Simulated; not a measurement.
Compare A (`C=C=C(C)N`) with its isomer B (`CC(C)C#N`).

Isolated molecules relaxed with PBE0-D4/def2-TZVP; ΔE leaves out vibrations. CCSD(T)/CBS adds triple-zeta CCSD(T) − MP2 to the extrapolated MP2 energy (def2 sets, frozen cores). DFT in def2-TZVPP. B3LYP here is the variant with VWN-RPA as its local correlation; programs differ in this. One conformer a species, not always the lowest.

A:

```xyz
12

C    -2.1118   -0.8584   -0.2417
C    -0.9472   -0.3080   -0.0530
C     0.2392    0.1993    0.1745
C     1.4569   -0.2833   -0.5506
N     0.4910    1.1723    1.1547
H    -2.7971   -0.5041   -1.0091
H    -2.4526   -1.6992    0.3598
H     1.9326    0.5407   -1.0941
H     1.2025   -1.0628   -1.2659
H     2.1880   -0.6755    0.1621
H    -0.3476    1.6012    1.5167
H     1.1461    1.8778    0.8466
```

B:

```xyz
12

C    -0.064    1.299    0.381
C    -0.090    0.015   -0.446
C     0.838   -1.057    0.121
C    -1.454   -0.496   -0.547
N    -2.529   -0.901   -0.610
H    -0.721    2.059   -0.044
H    -0.385    1.102    1.405
H     0.953    1.695    0.409
H     0.227    0.249   -1.469
H     0.819   -1.963   -0.486
H     0.543   -1.321    1.139
H     1.862   -0.679    0.147
```

Problem. Which isomer does CCSD(T)/CBS put lower? Give the gap. (Best estimate.)

Solution. The program gave: B, by 147.1 kJ/mol.

Problem. Give E(B) − E(A) in kJ/mol with B2PLYP, B3LYP, CCSD(T)/def2-TZVPP, BLYP-D4, CCSD(T)/def2-SVP, MP2/def2-TZVPP, LDA (SPW92). (An estimate is asked.)

Solution. Computed: B2PLYP -145.0, B3LYP -126.3, CCSD(T)/def2-TZVPP -155.8, BLYP-D4 -120.5, CCSD(T)/def2-SVP -168.8, MP2/def2-TZVPP -167.2, LDA (SPW92) -94.1. None reverses the order clearly.

Problem. Does the order hold for the free energy at 298.15 K (harmonic terms from PBE0-D4)? (An estimate is asked.)

Solution. The program gave: Yes: G(B) − G(A) = -144.3 kJ/mol, for one conformer each.

Largest T1 diagnostic: 0.012.

Leaving LDA and LC-ωPBE aside and taking each functional with its dispersion term where it has one, the values, not all of them listed here, spread over 32.3 kJ/mol, from PBE-QIDH to PBE-D4. LDA lies +20.9 kJ/mol from PBE without D4. At CCSD(T), def2-SVP lies −21.7 kJ/mol from the extrapolated value and def2-TZVPP −8.7 kJ/mol.

Wall times of runs on species here (12 atoms): BLYP-D4/def2-TZVPP single point (2 runs), 1.2 to 1.4 s each; LC-wPBE/def2-TZVPP single point (2 runs), 1.6 s each; CCSD(T)/def2-SVP single point (2 runs), 2.8 to 3.1 s each; PBE0-D4/def2-TZVPP single point (2 runs), 1.8 to 4.5 s each; CCSD(T)/def2-TZVPP single point (2 runs), 67 to 79 s each; PBE0-D4/def2-TZVP vibrational analysis (2 runs), 93 s to 1.7 min each. They ran on 4 threads of Intel Xeon Platinum 8488C or Intel Xeon Platinum 8581C. The hosts were shared with other jobs. The program was a development build.
